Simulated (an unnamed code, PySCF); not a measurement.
Pair of molecules: HCl (SMILES Cl) (first 2 atoms) with HCl (SMILES Cl); geometry from B3LYP-D3(BJ)/def2-TZVP.
(charge 0, multiplicity 1):
```xyz
4

Cl     0.162     0.470     0.070
H     -0.610    -0.446    -0.393
Cl    -0.692    -0.985     3.417
H     -0.272    -0.339     2.384
```

Interaction energies are E(AB) − E(A) − E(B) at the monomers' geometry in the complex; basis-set methods are counterpoise corrected.

Correlated levels freeze the cores. CBS(a, b) extrapolates the correlation energy as X⁻³ and adds the Hartree–Fock energy of set b.

Run with the unnamed code (Gaussian orbitals); PySCF for the dispersion terms. Values without a source in brackets are computed.

PBE/def2-TZVPPD gives -1.95 kcal/mol for the interaction energy.

Question: How do the other levels lie against it? Give each less PBE: PBE-D3(BJ)/def2-TZVPPD, r2SCAN/def2-TZVPPD, B3LYP/def2-TZVPPD, wB97M-V/def2-TZVPPD, B2PLYP/def2-TZVPPD, MP2/CBS(aug-cc-pV(T+d)Z, aug-cc-pV(Q+d)Z), CCSD(T)/CBS(aug-cc-pV(T+d)Z, aug-cc-pV(Q+d)Z).

Answer: PBE-D3(BJ)/def2-TZVPPD -0.63; r2SCAN/def2-TZVPPD -0.02; B3LYP/def2-TZVPPD 0.78; wB97M-V/def2-TZVPPD 0.10; B2PLYP/def2-TZVPPD 0.51; MP2/CBS(aug-cc-pV(T+d)Z, aug-cc-pV(Q+d)Z) -0.34; CCSD(T)/CBS(aug-cc-pV(T+d)Z, aug-cc-pV(Q+d)Z) -0.06 kcal/mol. 3 of 7 lie above PBE; the widest gap is to B3LYP/def2-TZVPPD.

The unnamed code is a quantum-chemistry and plane-wave program.
